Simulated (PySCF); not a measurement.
## Simulated absorption spectrum

Compound: C5H9N.
SMILES with atom numbers: `[CH3:1]/[CH:2]=[CH:3]/[N:4]=[CH:5]/[CH3:6]` (hydrogens: H7, H8, H9 on C1; H10 on C2; H11 on C3; H12 on C5; H13, H14, H15 on C6)

Computed with PySCF, TDDFT wB97X-D/def2-SVPD, vertical, gas phase, core orbitals frozen in the response. Isolated species at its GFN2-xTB geometry (one conformer only). Torsions of this conformer, `[CH3:1]/[CH:2]=[CH:3]/[N:4]=[CH:5]/[CH3:6]`: C2–C3–N4–C5 180°.

Computed states:

```csv
state,E (eV),f
S1,4.78,0.0004
S2,5.85,0.789
S3,7.01,0.0050
S4,7.36,0.0005
S5,7.37,0.094
S6,7.38,0.0006
S7,7.68,0.0022
S8,7.84,0.031
```

Broadening: Gaussians 0.25 eV wide at half height, area fixed by f = 4.319×10⁻⁹ ∫ε dν̃. The width is an assumption, not a result. The curve ends short of the highest state used, and states not computed would add to its high-energy end.

Q: Give the broadened spectrum and its maxima.

A: 
E (eV), ε (L mol⁻¹ cm⁻¹) and a bar:
```
     4.41          0 
     4.47          1 
     4.54          3 
     4.60         10 
     4.67         24 
     4.74         39 
     4.80         41 
     4.87         30 
     4.93         16 
     5.00          5 
     5.06          1 
     5.13          0 
     5.20          0 
     5.26          0 
     5.33          1 
     5.39          8 
     5.46        114 
     5.53       1009 
     5.59       4629 ##
     5.66      18287 ######
     5.72      42001 ###############
     5.79      74002 ##########################
     5.86      84416 ##############################
     5.92      66860 ########################
     5.99      34018 ############
     6.05      13486 #####
     6.12       3060 #
     6.19        450 
     6.25         61 
     6.32          4 
     6.38          0 
     6.45          0 
     6.51          0 
     6.58          0 
     6.65          2 
     6.71         10 
     6.78         52 
     6.84        152 
     6.91        350 
     6.98        533 
     7.04        594 
     7.11        818 
     7.17       1805 #
     7.24       4701 ##
```

Maxima: 259 nm (4.78 eV), ε about 42, made up of S1 (100%); 212 nm (5.85 eV), ε about 85000, made up of S2 (100%) (ε in L mol⁻¹ cm⁻¹; maxima over ε = 5, shares over 10%). At its high-energy end, 7.24 eV, the curve is still rising (ε about 4700, from S5).

Q: On this curve, what absorbance would a 10⁻⁵ mol/L sample give at 254 nm over a 1 cm path?

A: 254 nm is 4.881 eV, where ε is about 27 L mol⁻¹ cm⁻¹, so A = ε c l ≈ 0.00027 (Beer–Lambert, with the gas-phase spectrum and the assumed width).

Q: Coming from long wavelengths, where does ε first pass 100 L mol⁻¹ cm⁻¹?

A: At about 227 nm (5.46 eV), 0.68 eV above S1.

Q: What would ε be at 5.85 eV, the highest of these maxima, with half the width (0.125 eV)?

A: About 170000 L mol⁻¹ cm⁻¹ against 85100, a factor of about 1.99; a lone state at its own centre would give exactly 2.

Time and hardware: the TDDFT wB97X-D/def2-SVPD run behind this (15 atoms in its input) took 32 s of wall time on one thread (processor not recorded).
